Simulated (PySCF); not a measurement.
# [C2H4]+ (SMILES [CH2][CH2+]) at USVWN5/STO-3G

Aim: the vertical doublet–quartet gap of [C2H4]+ at USVWN5/STO-3G, from 2 runs. The job is set up through a Python script.

The calculation is run with PySCF 2.14.0.

8 further runs of the same task are left out: 8 set aside as unsound or not needed.

### Step 1. The system as given

[C2H4]+ has 6 atoms, charge +1, and is taken as a doublet. SMILES: `[CH2][CH2+]`. The shape is that of a GFN2-xTB optimisation. This is one conformer, not always the lowest.

Bond lengths: C1–C2 1.307 Å, C1–H3 1.097 Å, C1–H4 1.098 Å, C2–H5 1.097 Å, C2–H6 1.097 Å. Angles: C1–C2–H5 125.0°, C1–C2–H6 125.1°, C2–C1–H3 125.1°, C2–C1–H4 125.0°, H5–C2–H6 109.9°, H3–C1–H4 109.9°.

### Step 2. The energy at USVWN5/STO-3G

Contents of calc.py:

```python
from pyscf import gto, dft

mol = gto.M(
    atom=[
    ('C', (-0.161720, -0.630520, -0.058830)),
    ('C', (0.161070, 0.630500, 0.058990)),
    ('H', (-1.053630, -1.096470, 0.377870)),
    ('H', (0.421130, -1.380370, -0.609050)),
    ('H', (0.716390, 1.210870, -0.688350)),
    ('H', (-0.083230, 1.265990, 0.919370)),
],
    max_memory=1860,
    charge=1,
    verbose=4,
    spin=1,
    basis='sto-3g',
)

myscf = dft.UKS(mol)
myscf.xc = 'svwn'
myscf.grids.level = 5
myscf.conv_tol = 1e-10
myscf.kernel()
if not myscf.converged:
    myscf = myscf.newton().run(myscf.mo_coeff, myscf.mo_occ)

energy = myscf.e_tot
print(f'total energy: {energy:.8f} hartree')
```

Launch:

```
$ OMP_NUM_THREADS=1 python calc.py
```

The log of the run:

```text
PySCF version 2.14.0

[... 90 lines left out ...]
converged SCF energy = -76.5010445459362  <S^2> = 0.75116745  2S+1 = 2.0011671
total energy: -76.50104455 hartree
```

Wall time 1.8 s (1 thread of Arm Neoverse V2, shared host); peak memory 0.14 GiB.

### Step 3. The quartet, same level

Contents of calc.py:

```python
from pyscf import gto, dft

mol = gto.Mole()
mol.atom = '''
C   -0.161720  -0.630520  -0.058830
C    0.161070   0.630500   0.058990
H   -1.053630  -1.096470   0.377870
H    0.421130  -1.380370  -0.609050
H    0.716390   1.210870  -0.688350
H   -0.083230   1.265990   0.919370
'''
mol.spin = 3
mol.verbose = 3
mol.basis = 'sto-3g'
mol.charge = 1
mol.max_memory = 1860
mol.build()

mf = dft.UKS(mol, xc='svwn')
mf.grids.level = 5
mf.conv_tol = 1e-10
mf.kernel()
if not mf.converged:
    mf = mf.newton().run(mf.mo_coeff, mf.mo_occ)

energy = mf.e_tot
print('E(%s) = %.9f' % ('SVWN5', energy))
```

Launch:

```
$ OMP_NUM_THREADS=1 python calc.py
```

The log of the run:

```text
WARN: HOMO -0.0179525204095821 >= LUMO -0.335120121497543

WARN: HOMO -0.330375514930975 >= LUMO -0.586917972197847

WARN: HOMO -0.336188802321962 >= LUMO -0.58979262217375

WARN: HOMO -0.334261342806265 >= LUMO -0.588827865210601

WARN: HOMO -0.334350765587114 >= LUMO -0.588888180792325

WARN: HOMO -0.33435356493263 >= LUMO -0.588890145018727

WARN: HOMO -0.334352858453469 >= LUMO -0.588890063815

WARN: HOMO -0.334352885586118 >= LUMO -0.588890103149271

WARN: HOMO -0.334352899381265 >= LUMO -0.588890114266584

converged SCF energy = -76.2384475321236  <S^2> = 3.7511708  2S+1 = 4.0005854
E(SVWN5) = -76.238447532
```

It took 1.9 s on 1 thread of Arm Neoverse V2, shared host; peak memory 0.14 GiB.

### Step 4. What came out

Level: USVWN5/STO-3G.

```
                                        quantity         value
                           doublet: total energy  -76.50104 Eh
     doublet: HOMO energy (highest over α and β)     -14.99 eV
      doublet: LUMO energy (lowest over α and β)     -13.86 eV
                                   doublet: ⟨S²⟩         0.751
                           quartet: total energy  -76.23845 Eh
     quartet: HOMO energy (highest over α and β)      -9.10 eV
                                   quartet: ⟨S²⟩         3.751
vertical energy of the quartet above the doublet      7.146 eV
```

At this shape the quartet lies 7.15 eV (165 kcal/mol) above the doublet. In a minimal basis such a difference can be off by several eV, whatever the method.
